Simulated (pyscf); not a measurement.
7 gas-phase steps of one pattern: hydrogen abstraction on the doublet surface, H–H broken and H–O formed. Single points on ωB97X-D3(BJ)/def2-SVP structures (PySCF, gas phase). Electronic energies in kJ/mol, from the separated reactants; ΔE‡ and ΔE at ωB97M-D3(BJ)/def2-TZVP. Rows were drawn at random from the steps of this pattern with a verified saddle, stable references and no exit in the data more than 5 kcal/mol lower.

```csv
row,step,ΔE,ΔE‡
1,•O–Si(=O)–OH (SMILES [O][Si](=O)O) + H₂ (SMILES [H][H]) -> O=Si(OH)–OH (SMILES O=[Si](O)O) + H• (SMILES [H]),-80.1,27.4
2,•O–Si(Cl)(Cl)–Cl (SMILES [O][Si](Cl)(Cl)Cl) + H₂ (SMILES [H][H]) → HO–Si(Cl)(Cl)–Cl (SMILES O[Si](Cl)(Cl)Cl) + H• (SMILES [H]),-78.4,10.5
3,•O–B(F)–F (SMILES [O]B(F)F) + H₂ (SMILES [H][H]) → HO–B(F)–F (SMILES OB(F)F) + H• (SMILES [H]),-69.5,?
4,•O–In(Cl)–Cl (SMILES [O][In]([Cl])[Cl]) + H₂ (SMILES [H][H]) → HO–In(Cl)–Cl (SMILES [OH][In]([Cl])[Cl]) + H• (SMILES [H]),-56.6,12.5
5,•O–As(OH)–OH (SMILES [O][As](O)O) + H₂ (SMILES [H][H]) → HO–As(OH)–OH (SMILES O[As](O)O) + H• (SMILES [H]),-27.8,36.1
6,[O=SiH]• (SMILES O=[SiH]) + H₂ (SMILES [H][H]) → HO–SiH: (SMILES O[SiH]) [singlet] + H• (SMILES [H]),+73.4,113.4
7,•O–P(OH)–OH (SMILES [O]P(O)O) + H₂ (SMILES [H][H]) → HO–P(OH)–OH (SMILES OP(O)O) + H• (SMILES [H]),+75.5,115.8
```

Fit ΔE‡ = a + b·ΔE to the other rows and predict row 3.

Over the 6 complete rows the means are -15.7 (ΔE) and 52.6 (ΔE‡); least squares gives b = 0.66 and a = 63.0 kJ/mol, with residuals of 9.6 kJ/mol (root mean square; largest 17.3, row 1). For row 3: 63.0 + 0.66 × (-69.5) = 17.1 kJ/mol. The computed barrier is 19.1 kJ/mol, 2.0 over the line. The line catches the broad trend between exothermic and endothermic steps, but not the differences among the exothermic ones: rows 1 and 2 have nearly the same ΔE and barriers of 27.4 and 10.5 kJ/mol. The close hit on row 3 is thus partly luck. Row 7's reactant, drawn with the radical on oxygen, is better written O=P(OH)–OH with the unpaired electron mostly on phosphorus: abstraction there gives up a P=O double bond, unlike in a true oxygen-centred radical. Each barrier is that of the saddle found. Elements up to Kr have no core potential and no relativistic terms here. Elements past Kr carry the def2 core potentials, without spin-orbit coupling.
